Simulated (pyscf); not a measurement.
HS–Hf(Cl)(Cl)–Cl + hydrogen (H₂) -> H₂S + Cl–HfH(Cl)–Cl (four-centre exchange; singlet surface; Hf–S, H–H broken, H–S, H–Hf formed). Structures and frequencies: ωB97X-D3(BJ)/def2-SVP in PySCF. Energies in eV from the separated reactants.

```json
[
 {"level": "ωB97X-D3(BJ)/def2-TZVP", "barrier": "1.22", "reaction energy": "+1.43"},
 {"level": "PBE/def2-TZVP", "barrier": "…", "reaction energy": "+1.25"},
 {"level": "r²SCAN/def2-TZVP", "barrier": "1.10", "reaction energy": "+1.33"},
 {"level": "B3LYP-D3(BJ)/def2-TZVP", "barrier": "1.20", "reaction energy": "+1.25"},
 {"level": "ωB97M-D3(BJ)/def2-TZVP", "barrier": "…", "reaction energy": "…"},
 {"level": "HF/def2-TZVP", "barrier": "1.76", "reaction energy": "+0.89"}
]
```

### Question
What belongs in the gaps?

### Answer

- PBE/def2-TZVP, barrier: 1.05
- ωB97M-D3(BJ)/def2-TZVP, barrier: 1.23
- ωB97M-D3(BJ)/def2-TZVP, reaction energy: +1.14

On the product side the descent ends in an adduct with a Hf–S contact, 0.71 eV under the separated species and 0.50 eV under the saddle at ωB97X-D3(BJ)/def2-TZVP. At ωB97X-D3(BJ)/def2-TZVP, PBE, r²SCAN, B3LYP-D3(BJ) the saddle lies under the separated products, which points to a path from their complex (located at ωB97X-D3(BJ) alone), and parting the products costs more than the saddle. What is counted as broken (Hf–S) persists as a longer contact in the product adduct; parting that adduct is a step of its own. At the saddle there is also a short H–Hf contact that neither side keeps. This is the saddle that the search found; another between the same sides may lie lower. Elements past Kr carry the def2 core potentials, without spin-orbit coupling.
